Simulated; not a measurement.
in.yaml

```yaml
crystal:
  periodic: [false, false, false]
  atoms:
    - {symbol: C, position_ang: [0.000000, 0.000000, 0.000000]}
    - {symbol: S, position_ang: [0.000000, 0.000000, 1.482000]}
basis:
  gaussian: {orbitals: 6-31G}
total_charge: 1
magnetization: {spin_polarized: true, initial_magnetization: 3}
correlation: {method: bccd, electrons: outside_noble_gas}
```

```sh
$ dft run in.yaml --threads 1 --pin off --events-out ev --progress --plain --max-ram 2393MiB
```

(1) Roughly how long does this take on 1 thread of Arm Neoverse V2, shared host, and how much host memory?

```
267 factors; integrals over basis functions are off by at most 1.4e-4 eV
mean field evaluation 1: about -11827.8983 eV, gradient 7.4e0 eV
mean field evaluation 2: about -11828.0961 eV, gradient 7.7e0 eV
mean field evaluation 4: about -11829.1480 eV, gradient 2.2e0 eV
mean field evaluation 8: about -11829.3329 eV, gradient 3.7e-1 eV
mean field evaluation 16: about -11829.3420 eV, gradient 2.3e-6 eV
mean field evaluation 32: about -11829.6651 eV, gradient 2.2e0 eV
mean field evaluation 64: about -11826.9391 eV, gradient 3.6e-4 eV
mean field evaluation 96: about -11816.5102 eV, gradient 1.7e1 eV
mean field evaluation 128: about -11830.2067 eV, gradient 3.7e-2 eV
mean field evaluation 160: about -11830.1879 eV, gradient 5.1e-1 eV
...
cycle   5  -2.75306547 eV  change   -4.1e-2 eV  update   6.3e-3
cycle   6  -2.77309079 eV  change   -2.0e-2 eV  update   3.4e-3
cycle   7  -2.78132292 eV  change   -8.2e-3 eV  update   1.4e-3
cycle   8  -2.78211680 eV  change   -7.9e-4 eV  update   6.4e-4
cycle   9  -2.78227815 eV  change   -1.6e-4 eV  update   3.4e-4
cycle  10  -2.78244797 eV  change   -1.7e-4 eV  update   2.0e-4
cycle  11  -2.78218161 eV  change    2.7e-4 eV  update   1.1e-4
cycle  12  -2.78224096 eV  change   -5.9e-5 eV  update   4.4e-5
cycle  13  -2.78218328 eV  change    5.8e-5 eV  update   1.9e-5
cycle  14  -2.78217886 eV  change    4.4e-6 eV  update   8.8e-6
WARN: the results are in doubt because among natural orbitals full CI differs from the method by -0.244 eV
Total energy: -11832.98893381 eV, -434.8543226294 hartree
In doubt: among natural orbitals full CI differs from the method by -0.244 eV
```

## Answers

(1) 0.9 s wall and 0.07 GiB.
